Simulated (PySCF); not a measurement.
# How the method moves the HOMO and LUMO of `FC1CC1`

Compound: C₃H₅F.
Z-matrix (Å and degrees, PBE0-D3(BJ)/def2-SVP geometry), rows numbered from 1:
```
F 
C   1  1.3575
C   2  1.4861  1  117.84
C   2  1.4865  1  117.88  3   -70.23
H   2  1.0954  1  111.76  3   144.85
H   3  1.0932  2  118.96  4  -109.01
H   3  1.0930  2  116.19  4   107.08
H   4  1.0930  2  116.14  3  -107.16
H   4  1.0932  2  118.83  3   109.06
```

Basis pcSseg-2 throughout (PySCF), one geometry. Geometry: PBE0-D3(BJ)/def2-SVP; no solvent, vibrations or thermal averaging.

**Question.** How do the orbital energies, the gap and the dipole change with the method?

**Answer.** 
```
   method                    kind  HOMO (eV)  LUMO (eV)  gap (eV)  μ (D)  SCF cycles
     BLYP                     GGA      -6.64       0.06      6.70   1.64          13
     OPBE                     GGA      -6.69       0.07      6.76   1.55          13
    B97-D                     GGA      -6.72       0.20      6.93   1.62          12
      PBE                     GGA      -6.73       0.09      6.82   1.61          13
      KT2                     GGA      -6.80       0.20      7.00   1.63          13
     BP86                     GGA      -6.83       0.25      7.08   1.62          13
      KT3                     GGA      -6.84      -0.11      6.73   1.61          13
      LDA                     LDA      -6.90       0.04      6.93   1.68          12
    B97-2           global hybrid      -7.92       0.81      8.74   1.70          12
    B3LYP           global hybrid      -7.99       0.48      8.47   1.73          12
     PBE0           global hybrid      -8.21       0.79      9.00   1.71          12
 mPW1PW91           global hybrid      -8.24       0.73      8.97   1.72          12
BHandHLYP           global hybrid      -9.59       1.26     10.85   1.84          12
CAM-B3LYP  range-separated hybrid      -9.66       1.43     11.09   1.78          12
  wB97X-D  range-separated hybrid     -10.11       2.48     12.59   1.73          12
  LC-wPBE  range-separated hybrid     -11.02       2.53     13.55   1.77          12
       HF            Hartree–Fock     -11.64       2.81     14.45   1.92           9
```

The HOMO spans 5.00 eV, from BLYP down to HF, and the gap runs from 6.70 eV (BLYP) to 14.45 eV (HF). Over the methods BLYP (0 %), OPBE (0 %), B97-D (0 %), PBE (0 %), KT2 (0 %), BP86 (0 %), KT3 (0 %), LDA (0 %), B97-2 (21 %), B3LYP (20 %), PBE0 (25 %), mPW1PW91 (25 %), BHandHLYP (50 %), HF (100 %), a straight line through the gap against the share of exact exchange rises by 0.77 eV for each 10 % (correlation coefficient 0.998). The dipole ranges from 1.55 D (OPBE) to 1.92 D (HF). This basis has no diffuse functions.

The vertical ΔSCF ionisation energy at B3LYP/def2-SVPD is 10.76 eV; −ε(HOMO) comes closest to it with LC-wPBE (11.02 eV).

Time and hardware: 18 timed runs behind this (inputs of 9 atoms) took 5 to 20 s of wall time each (median 14 s), on one thread of Arm Neoverse V2 (where recorded). For example: HF/pcSseg-2 NMR shielding, 5 s; PBE0/pcSseg-2 NMR shielding, 11 s; wB97X-D/pcSseg-2 NMR shielding, 13 s; BP86/pcSseg-2 NMR shielding, 16 s; KT3/pcSseg-2 NMR shielding, 16 s; TDDFT B3LYP/def2-SVPD, 20 s. Each time covers all that its run computed. Some hosts were shared with other jobs.
